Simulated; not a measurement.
`CSC(=N)N` + H₂ → `CSC=N` + NH₃  (hydrogenolysis of a C–N bond)

Computed with an electronic-structure code on PBE0-D4/def2-TZVP structures; ΔE is electronic, products minus reactants. CBS: MP2 limit from def2 TZ/QZ plus the TZ coupled-cluster correction, frozen cores. This one scheme is used for every species. Functionals use def2-TZVPP. B3LYP here is the variant with VWN-RPA as its local correlation; programs differ in this. Each species was taken in one conformer, which may not be the lowest.

| level | ΔE (kJ/mol) | difference from CCSD(T)/CBS |
| --- | --- | --- |
| PBE-D4 | -32.6 | 13.6 |
| r2SCAN-D4 | -33.1 | 13.1 |
| PBE0-D4 | -36.8 | 9.4 |
| B3LYP-D4 | -38.9 | 7.3 |
| ωB97X-V | -39.1 | 7.1 |
| ωB97M-V | -41.0 | 5.2 |
| B2PLYP | -45.4 | 0.8 |
| PBE | -38.0 | 8.2 |
| r2SCAN | -34.6 | 11.6 |
| PBE0 | -41.5 | 4.7 |
| B3LYP | -47.5 | -1.3 |
| HF/def2-TZVPP | -58.4 | -12.2 |
| MP2/def2-TZVPP | -40.4 | 5.8 |
| SCS-MP2/def2-TZVPP | -45.6 | 0.6 |
| CCSD/def2-TZVPP | -50.8 | -4.6 |
| CCSD(T)/def2-TZVPP | -46.1 | 0.1 |
| HF/def2-QZVPP | -59.1 | -12.9 |
| MP2/def2-QZVPP | -40.7 | 5.5 |
| SCS-MP2/def2-QZVPP | -46.0 | 0.2 |
| HF/CBS(def2) | -59.2 | -13.0 |
| MP2/CBS(def2) | -40.5 | 5.7 |
| CCSD/CBS(def2) | -50.8 | -4.6 |
| CCSD(T)/CBS | -46.2 | 0 |

Largest T1 diagnostic among the species: 0.013.

In def2-TZVPP, CCSD(T) changes the Hartree–Fock value by +12.3 kJ/mol (the triples alone add +4.6 kJ/mol) and MP2 changes it by +18.0 kJ/mol. From PBE to PBE0 (25 % exact exchange), in def2-TZVPP and without D4, ΔE moves by −3.4 kJ/mol.

CCSD(T)/CBS has its own doubt, a few kJ/mol and more with outer-core shells, so smaller differences from it don't rank the levels.

Wall-clock times of runs on species here (2 to 11 atoms): B97M-V/def2-TZVPP single point (3 runs), 0.15 to 8.5 s each on 2 threads; r2SCAN-D4/def2-TZVPP single point (4 runs), 0.2 to 4.5 s each on 2 to 4 threads; wB97M-V/def2-TZVPP single point (4 runs), 0.15 to 10 s each on 2 to 4 threads; CCSD(T)/def2-TZVPP single point (4 runs), 0.1 s to 2.2 min each on 2 to 4 threads. They ran on various AMD EPYC and Arm Neoverse processors (where recorded). Some hosts were shared, and the program was a development build.
